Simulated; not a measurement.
Reading a saddle point

A first-order saddle point of H2OF, doublet, PBE0-D4/def2-TZVP, with one imaginary mode of 846i cm⁻¹:

```
atom    x (Å)    y (Å)    z (Å)
  H1  -0.4909  -0.1724  -0.1858
  F2  -0.9098   1.0449   0.0207
  O3   0.3087  -0.6624   0.2549
  H4   1.0919  -0.2101  -0.0897
```

Computed with an electronic-structure code (basis: def2-TZVPP and def2-QZVPP); correlated methods freeze the cores; orbitals are unrestricted. Extrapolation: Hartree–Fock as exp(−7.88 √X), correlation as X^−2.97.

(1) Which contacts change along the imaginary mode, and what lies on either side? (A judgement: the text doesn't fix the answer.)

(2) Which side is lower, and how far does the saddle lie above each? (To be estimated.)

No T1 diagnostic of these runs exceeds 0.056. ⟨S²⟩ of the unrestricted Hartree–Fock references: 0.76 to 0.77 (a pure state has 0.75). The T1 diagnostic is large here, which may signal multireference character or strong orbital relaxation, so CCSD(T) is less sure.

Results:

(1) The calculation gives: The step is HF + OH → H₂O + F, with the molecules in contact on both sides. Shortening one way: H1–O3; lengthening the same way: H1–F2.
```tsv
pair	one side (Å)	saddle (Å)	other side (Å)
H1–O3	1.77	1.04	0.96
H1–F2	0.93	1.30	2.11
```

(2) Computed: The side with H1–F2 short is lower by 0.832 eV; the saddle lies 1.093 eV above it and 0.260 eV above the other (CCSD(T) at an estimated basis limit (MP2 extrapolated from triple and quadruple zeta, plus CCSD(T) − MP2 in triple zeta); electronic energies).

For scale, one of the runs: CCSD(T)/def2-TZVPP, 90 basis functions, launched by `dft run in.yaml --threads 2 --pin off --events-out ev --progress --plain --max-ram 4352MiB`. The run took about 10 s on 2 CPU threads of an Arm Neoverse V1 (shared host).
